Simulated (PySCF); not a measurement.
**CHP (methylidynephosphane) at 6 levels**

We compute a comparison of 6 runs (B2PLYP/STO-6G, B3LYP/STO-6G, PBE/STO-6G, r2SCAN/STO-6G, wB97X-V/STO-6G, UCCSD(T)/STO-6G) of CHP (methylidynephosphane). 

Program for the calculation: PySCF 2.14.0.

12 further runs of the same task are left out: 1 that didn't finish, 11 set aside as unsound or not needed.

### 1 The system as given

CHP: 3 atoms, total charge 0, spin state singlet. As SMILES, `C#P`. The C1–H3 distance was set to 2.956 Å, away from the relaxed value. At this shape a bond of the SMILES string is far longer than usual.

Bond lengths: C1–P2 1.547 Å.

### 2 The energy at B2PLYP/STO-6G (run 1)

The input, run.py:

```python
from pyscf import gto, dft, mp

system = gto.Mole()
system.atom = '''
C      1.437967    -0.647574     0.727970
P      2.724287    -1.220094     1.368620
H     -1.012120     0.452840    -0.507770
'''
system.max_memory = 1860
system.basis = 'sto-6g'
system.verbose = 3
system.charge = 0
system.build()

mf = dft.RKS(system, xc='0.53*HF + 0.47*B88, 0.73*LYP')
mf.conv_tol = 1e-10
mf.grids.level = 5
mf.kernel()
if not mf.converged:
    mf = mf.newton().run(mf.mo_coeff, mf.mo_occ)

pt = mp.MP2(mf, frozen=6).run()
etot = mf.e_tot + 0.27 * pt.e_corr
print('PT2 part  %.8f' % (0.27 * pt.e_corr))
print('E = %.10f Eh' % etot)
```

Launch:

```console
OMP_NUM_THREADS=1 python run.py
```

The log of the run:

```text
converged SCF energy = -378.052950455724
E(RMP2) = -378.535316107791  E_corr = -0.482365652067074
E(SCS-RMP2) = -378.567737593843  E_corr = -0.514787138119065
PT2 part  -0.13023873
E = -378.1831891818 Eh
```

Wall time 2.7 s (1 thread of Arm Neoverse V1, shared host); peak memory 0.17 GiB.

### 3 A single-point energy at B3LYP/STO-6G (run 2)

The input, start.xyz:

```xyz
3
CHP
C      1.437967    -0.647574     0.727970
P      2.724287    -1.220094     1.368620
H     -1.012120     0.452840    -0.507770
```

The input, job.py:

```python
from pyscf import gto, dft

system = gto.M(
    atom='start.xyz',
    basis='sto-6g',
    spin=0,
    max_memory=1860,
    verbose=3,
)

ks = dft.RKS(system)
ks.xc = 'b3lyp'
ks.grids.level = 5
ks.conv_tol = 1e-10
ks.kernel()
if not ks.converged:
    ks = ks.newton().run(ks.mo_coeff, ks.mo_occ)

e_final = ks.e_tot
print('E(%s) = %.9f' % ('B3LYP', e_final))
```

Launch:

```console
OMP_NUM_THREADS=1 python job.py
```

The log of the run:

```text
SCF not converged.
SCF energy = -378.196839307903
converged SCF energy = -378.363287688956
E(B3LYP) = -378.363287689
```

Run time: 11 s. Hardware: 1 thread of Arm Neoverse V1, shared host; peak memory 0.2 GiB.

Runs 3 to 5 aren't shown in full; the table further down has their settings and results.

### 4 A single-point energy at UCCSD(T)/STO-6G (run 6)

The input, run.py:

```python
from pyscf import gto, cc

molecule = gto.M(
    atom='''
C    1.437967  -0.647574   0.727970
P    2.724287  -1.220094   1.368620
H   -1.012120   0.452840  -0.507770
''',
    verbose=3,
    charge=0,
    basis='sto-6g',
    max_memory=1860,
)

mf = molecule.UHF()
mf.conv_tol = 1e-10
mf.kernel()
if not mf.converged:
    mf = mf.newton().run(mf.mo_coeff, mf.mo_occ)
for _ in range(3):
    mo, _, stable, _ = mf.stability(return_status=True)
    if stable:
        break
    mf.kernel(mf.make_rdm1(mo, mf.mo_occ))

mycc = cc.CCSD(mf, frozen=6)
mycc.kernel()
e_t = mycc.ccsd_t()
e_tot = mycc.e_tot + e_t
print('E = %.10f Eh' % e_tot)
```

Launch:

```console
OMP_NUM_THREADS=1 python run.py
```

The log of the run:

```text
converged SCF energy = -377.383041037053  <S^2> = 1.1894475e-08  2S+1 = 1
<class 'pyscf.scf.uhf.UHF'> wavefunction has an internal instability
converged SCF energy = -377.589801357604  <S^2> = 1.1240306  2S+1 = 2.344381
<class 'pyscf.scf.uhf.UHF'> wavefunction has an internal instability
converged SCF energy = -377.649670490866  <S^2> = 2.0705755  2S+1 = 3.046687
<class 'pyscf.scf.uhf.UHF'> wavefunction is stable in the internal stability analysis
E(UCCSD) = -377.7587591015829  E_corr = -0.1090886107170358
UCCSD(T) correction = -0.00118586441598631
E = -377.7599449660 Eh
```

Run time: 1.6 s. Hardware: 1 thread of Arm Neoverse V1, shared host; peak memory 0.11 GiB.

### 5 The series

| run | level | frozen core orbitals | nlc grid | energy (Eh) | dipole moment (D) of the reference | HOMO energy (eV) | LUMO energy (eV) | wall time |
| --- | --- | --- | --- | --- | --- | --- | --- | --- |
| 1 | B2PLYP/STO-6G | 6 | – | -378.183189 | 0.40 | -4.83 | -1.30 | 2.7 s |
| 2 | B3LYP/STO-6G | – | – | -378.363288 | 0.70 | -4.34 | -2.48 | 11 s |
| 3 | PBE/STO-6G | – | – | -378.171746 | 0.74 | -3.72 | -2.87 | 6.3 s |
| 4 | r2SCAN/STO-6G | – | – | -378.337100 | 0.78 | -3.91 | -3.02 | 8.7 s |
| 5 | wB97X-V/STO-6G | – | 1 | -378.249542 | 0.23 | -6.23 | -0.57 | 14 s |
| 6 | UCCSD(T)/STO-6G | 6 | – | -377.759945 | 0.01 | -7.64 | 7.05 | 1.6 s |

### 6 Summary of results

```
                                          quantity          value
                               run 6: total energy  -377.75994 Eh
       run 6: dipole moment (Hartree–Fock density)         0.01 D
        run 6: HOMO energy (Hartree–Fock orbitals)       -7.64 eV
        run 6: LUMO energy (Hartree–Fock orbitals)        7.05 eV
      run 6: HOMO–LUMO gap (Hartree–Fock orbitals)       14.69 eV
run 6: correlation energy (6 core orbitals frozen)     -110.3 mEh
                             run 6: (T) correction      -1.19 mEh
          run 6: ⟨S²⟩ of the reference determinant          2.071
                              run 6: T1 diagnostic          0.111
```

Over runs 1, 2, 3, 4, 5 the dipole moment (its size) runs from 0.23 D (wB97X-V/STO-6G) to 0.78 D (r2SCAN/STO-6G). Over runs 1, 2, 3, 4, 5 the HOMO–LUMO gap runs from 0.85 eV (PBE/STO-6G) to 5.65 eV (wB97X-V/STO-6G). Totals of different functionals can't be ranked against each other. In runs 1, 2, 3, 4, 5, 6 the basis is minimal, so the values are rough. In runs 1, 2, 3, 4, 5 a closed-shell determinant meets a far-stretched bond, which it describes badly. Spin contamination of the reference: run 6 ⟨S²⟩ = 2.07. Where it is this large, the reference is a mixture of spin states, and values that rest on it are in doubt. All runs together took 45 s, the longest 14 s.
